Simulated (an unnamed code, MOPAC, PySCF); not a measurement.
Quantity: vertical ionisation energy (energy after one electron is removed minus that of the parent at the parent's geometry), in eV, for 16 gas-phase cases. Each level is set beside frozen-core CCSD(T)/cc-pVTZ (unnamed code) at the same geometry; that level has limits of its own, so these are differences and not errors against nature. The cases were drawn at random from main-group species without core potentials whose T1 diagnostic is under 0.02 (0.04 for open shells) and whose DFT solution showed no instability where it was tested. HF, MP2 and DFT values come from PySCF or the unnamed code, semi-empirical ones (differences of heats of formation) from MOPAC.

```tsv
case	reference level	PBE-D3(BJ)/def2-TZVP
`N`	10.93	11.04
`N=C=[SiH]N`	7.57	7.62
`O/[SiH]=[SiH]/O` (H–O–Si–Si torsion -58°, Si–Si–O–H torsion 58°)	7.72	7.56
`O`	12.48	12.69
`C#N`	13.69	13.74
`[H]/N=C\CB`	9.99	9.62
`C=C[CH2+]`	18.56	18.80
`F/[SiH]=[SiH]/F`	8.57	8.39
`N=BBN`	10.53	10.06
`N=[si]1cc1`	9.48	9.32
`C#C[SiH2]N`	10.04	9.49
`[H]/B=C/NC`	7.45	7.31
`N#C[SiH2]N`	10.76	10.32
`C[SiH]=[SiH2]`	7.86	7.74
`S=C(S)S` (S–C–S–H torsion 0°, S–C–S–H torsion -180°)	8.83	8.75
`COC`	10.09	9.72
```

**Question.** How far do PBE and the other levels lie from the reference level over this set, and where does PBE do worst and best?

**Answer.** 
| level | cases | mean signed difference | mean absolute difference | largest |
|---|---|---|---|---|
| B3LYP-D3(BJ)/def2-TZVP | 10 | -0.048 | 0.126 | -0.296 |
| PBE-D3(BJ)/def2-TZVP | 16 | -0.150 | 0.233 | -0.55 |
| frozen-core MP2/cc-pVTZ | 16 | +0.123 | 0.181 | +0.365 |
| B3LYP/6-31G* | 14 | -0.210 | 0.213 | -0.63 |
| PBE/6-31G* | 14 | -0.325 | 0.325 | -0.80 |
| SVWN5/6-31G* | 11 | -0.087 | 0.195 | -0.45 |
| minus the HOMO energy of AM1 | 15 | +0.009 | 0.246 | +0.62 |
| minus the HOMO energy of B3LYP-D3(BJ)/def2-TZVP | 10 | -2.79 | 2.79 | -3.86 |
| minus the HOMO energy of B3LYP/6-31G* | 15 | -3.02 | 3.02 | -4.57 |
| minus the HOMO energy of HF/3-21G | 15 | +0.192 | 0.45 | +1.05 |
| minus the HOMO energy of HF/6-31G* | 15 | +0.250 | 0.63 | +1.30 |
| minus the HOMO energy of HF/STO-3G | 15 | -2.26 | 2.26 | -4.19 |
| minus the HOMO energy of PBE-D3(BJ)/def2-TZVP | 16 | -3.73 | 3.73 | -5.50 |
| minus the HOMO energy of PM3 | 15 | -0.250 | 0.56 | -1.21 |
| minus the HOMO energy of PM6 | 15 | -0.390 | 0.53 | -1.53 |
| minus the HOMO energy of PM7 | 15 | +0.081 | 0.350 | +0.76 |
| minus the HOMO energy of SVWN5/6-31G* | 15 | -3.97 | 3.97 | -6.22 |
| HF/6-31G* | 14 | -1.36 | 1.36 | -1.82 |
| HF/cc-pVTZ | 16 | -1.40 | 1.40 | -1.99 |
PBE-D3(BJ)/def2-TZVP lies farthest off for `C#C[SiH2]N` (-0.55 eV); `N=BBN` (-0.47 eV); `N#C[SiH2]N` (-0.44 eV). It lies closest for `C#N` (+0.048 eV); `N=C=[SiH]N` (+0.052 eV); `S=C(S)S` (S–C–S–H torsion 0°, S–C–S–H torsion -180°) (-0.083 eV).
